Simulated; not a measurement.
Two isomers of C3H6ClF: A = `CC(C)(F)Cl`, B = `CC(F)CCl`.

Calculated with an electronic-structure code (gas phase, PBE0-D4/def2-TZVP geometries, no zero-point term in ΔE). CCSD(T)/CBS adds triple-zeta CCSD(T) − MP2 to the extrapolated MP2 energy (def2 sets, frozen cores). DFT in def2-TZVPP. B3LYP here is the variant with VWN-RPA as its local correlation; programs differ in this. Each species was taken in one conformer, which may not be the lowest.

Question: Which is lower in electronic energy at CCSD(T)/CBS, and by how much? (Best estimate.)

Answer: the program gave: A, by 5.0 kcal/mol.

Question: Give E(B) − E(A) in kcal/mol with B3LYP-D4, PBE-D4, B3LYP, r2SCAN-D4, PBE0-D4, CCSD(T)/def2-TZVPP, MP2/def2-TZVPP. (Best estimate.)

Answer: Computed: B3LYP-D4 4.8, PBE-D4 5.5, B3LYP 4.4, r2SCAN-D4 6.3, PBE0-D4 5.1, CCSD(T)/def2-TZVPP 4.9, MP2/def2-TZVPP 5.5. None reverses the order clearly.

Largest T1 diagnostic: 0.010.

In def2-TZVPP, CCSD(T) changes the Hartree–Fock value by +1.8 kcal/mol (the triples alone add +0.5 kcal/mol) and MP2 changes it by +2.5 kcal/mol.

Wall times of runs on species here (11 atoms): PBE-D4/def2-TZVPP single point (2 runs), 2.4 to 2.5 s each; CCSD(T)/def2-TZVPP single point (2 runs), 2.7 to 2.8 min each. They ran on 4 threads of Arm Neoverse V1 or Arm Neoverse V2. The hosts were shared with other jobs. The program was a development build.
